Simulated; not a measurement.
Two isomers of C6H4F2: A = `Fc1cccc(F)c1`, B = `Fc1ccc(F)cc1`.

Gas-phase electronic energies from the program, PBE0-D4/def2-TZVP geometries. CCSD(T)/CBS adds triple-zeta CCSD(T) − MP2 to the extrapolated MP2 energy (def2 sets, frozen cores). Functionals use def2-TZVPP. B3LYP here is the variant with VWN-RPA as its local correlation; programs differ in this.

**Question.** Which is lower in electronic energy at CCSD(T)/CBS, and by how much? (An estimate is asked.)

**Answer.** The calculation gave: A, by 2.7 kJ/mol.

**Question.** Give E(B) − E(A) in kJ/mol with CCSD/def2-TZVPP, HF/def2-TZVPP, r2SCAN-D4, ωB97M-V, B3LYP, CCSD(T)/def2-TZVPP, LDA (SPW92). (An estimate is asked.)

**Answer.** Computed: CCSD/def2-TZVPP 3.0, HF/def2-TZVPP 4.6, r2SCAN-D4 3.8, ωB97M-V 3.4, B3LYP 2.8, CCSD(T)/def2-TZVPP 2.9, LDA (SPW92) 3.3. None reverses the order clearly.

**Question.** Does the order hold for the free energy at 298.15 K (harmonic terms from PBE0-D4)? (Best estimate.)

**Answer.** The calculation gave: Yes: G(B) − G(A) = +4.4 kJ/mol.

Largest T1 diagnostic: 0.012.

Leaving LDA and LC-ωPBE aside and taking each functional with its dispersion term where it has one, the values, not all of them listed here, spread over 1.4 kJ/mol, from BLYP-D4 to r2SCAN0-D4.

Wall-clock times of runs on species here (12 atoms): PBE0-D4/def2-TZVPP single point (2 runs), 2.1 to 2.3 s each; PBE0-D4/def2-TZVP vibrational analysis (2 runs), 72 s to 1.7 min each. They ran on one NVIDIA H100 GPU, with 2 threads of AMD EPYC 7R13. The hosts and some GPUs were shared, so the times are rough. The program was a development build.
